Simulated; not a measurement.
Born–Oppenheimer molecular dynamics of H$_{4}$OSi (6 atoms, charge 0, multiplicity 1). It starts at the highest image of a converged band. Of that band: Beside the main top the profile has a ripple of under 15 meV (maxima at images 1, 4), which may be a very shallow well or noise. Neighbouring images differ by up to 2.1 eV, so the band resolves the path poorly. A vibrational analysis at the climbing image gives one clearly imaginary mode, 1479i cm⁻¹: a first-order saddle point.

Level of theory: RKS PBE0/def2-SVP.

```
ensemble                      : NVE (velocity Verlet)
time step                     : 0.5 fs
steps asked                   : 200
starting velocities drawn for : 100 K
seed                          : 3853
```

First frame:

```xyz
6
Properties=species:S:1:pos:R:3
Si 0.164 0.040 -0.335
O 0.674 0.194 1.506
H 0.580 -0.655 1.964
H 1.517 0.005 0.550
H -0.706 1.246 -0.546
H -0.808 -1.112 -0.321
```

(1) What does the run give?

(2) What happens to the structure?

(3) How do temperature and energy run in time?

Results:

(1) The run went to its last step.

```yaml
steps_done: 200
time_covered: 100 fs
mean_temperature_over_the_second_half: 701 K
spread_of_the_potential_energy_over_the_second_half: 11.5 meV per atom
mean_potential_energy_of_the_second_half_above_the_start: -51.9 meV per atom
```

The conserved energy stayed within 0.52 meV per atom of its start (net change -0.12 meV per atom), so the integration is sound. The kinetic energy rose, since the run started high on the potential surface and went downhill. It ends in pieces (H2O + H2Si), so much of that is their flight and rotation, not heat. A run of 0.1 ps of so small a system gives no equilibrium averages. The orbitals stay closed-shell, which can raise the energy where a bond breaks towards radicals; this wasn't checked here.

(2) Between its relaxed ends the band would form O2–H4 and break Si1–H4. These pairs go: O2–H4 1.29 → 1.02 Å, Si1–H4 1.62 → 3.17 Å. In the last frame they stand as after the step (other bonds may differ from the relaxed reactants and products). Also parted: Si1–O2 1.92 → 2.68 Å. It ends as H2O + H2Si. Pairs count as bonded within 1.25 times the sum of covalent radii (0.12 Å more for H–H). Another seed would give other details.

(3) 
| time (fs) | T (K) | potential energy less start (eV) | conserved less start (meV/atom) |
| --- | --- | --- | --- |
| 0.0 | 100 | 0.000 | 0.00 |
| 5.0 | 62 | 0.020 | 0.02 |
| 10.0 | 124 | -0.012 | 0.07 |
| 15.0 | 820 | -0.373 | -0.20 |
| 20.0 | 1349 | -0.646 | -0.02 |
| 25.0 | 1683 | -0.818 | 0.02 |
| 30.0 | 1237 | -0.587 | 0.15 |
| 35.0 | 1258 | -0.599 | 0.01 |
| 40.0 | 1107 | -0.521 | -0.05 |
| 45.0 | 1213 | -0.578 | -0.40 |
| 50.0 | 1096 | -0.517 | -0.39 |
| 55.0 | 824 | -0.375 | -0.09 |
| 60.0 | 604 | -0.261 | -0.07 |
| 65.0 | 418 | -0.164 | 0.02 |
| 70.0 | 578 | -0.247 | -0.02 |
| 75.0 | 639 | -0.279 | 0.00 |
| 80.0 | 755 | -0.340 | -0.25 |
| 85.0 | 688 | -0.305 | -0.20 |
| 90.0 | 782 | -0.353 | -0.12 |
| 95.0 | 730 | -0.327 | -0.09 |
| 100.0 | 765 | -0.345 | -0.12 |

Run time: 2.9 min on 1 thread of Arm Neoverse V2, on a shared host, peak memory 0.093 GiB.
